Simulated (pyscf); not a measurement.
O=Cr(=O)(F)–F + H₂S → O=Cr(=O)(F)–SH + HF, a four-centre exchange (singlet surface; Cr–F, H–S broken, Cr–S, F–H formed). PySCF, gas phase, ωB97X-D3(BJ)/def2-SVP geometries. Energies in kJ/mol from the separated reactants.

Small-basis levels: PySCF, no dispersion term, spherical d functions. AM1 to PM7: differences of heats of formation from MOPAC, which are fitted to 298 K values and so differ in kind from electronic energies by zero-point and thermal terms. GFN2-xTB: tblite. Cost: rough CPU time at the saddle relative to B3LYP/6-31G*+LANL2DZ, from one job on a shared machine.

```csv
level,barrier,reaction energy,cost
HF/STO-3G,157.8,+102.8,0.05
HF/6-31G*+LANL2DZ,149.9,+38.5,0.1
MP2/6-31G*+LANL2DZ,97.3,+61.4,0.2
PBE/6-31G*+LANL2DZ,55.3,+55.6,2
B3LYP/STO-3G,53.5,+168.0,0.6
B3LYP/3-21G,63.2,+111.3,0.6
B3LYP/LANL2DZ,57.4,+9.3,0.8
B3LYP/6-31G*+LANL2DZ,82.5,+53.2,1
B3LYP/def2-SVP,57.8,+20.3,0.8
GFN2-xTB,79.7,+97.7,–
PM6,117.1,+87.0,–
PM7,136.3,+26.4,–
ωB97M-D3(BJ)/def2-TZVP,64.8,+1.2,–
```

Against the last row the barrier runs from -11.3 (B3LYP/STO-3G) to +92.9 kJ/mol (HF/STO-3G). At B3LYP/STO-3G, B3LYP/3-21G, GFN2-xTB this geometry lies under one side, so the entry may be no barrier of that level: it is a single point on another level's saddle. ωB97M-D3(BJ)/def2-TZVP has limits of its own. This is the saddle that the search found; another between the same sides may lie lower.
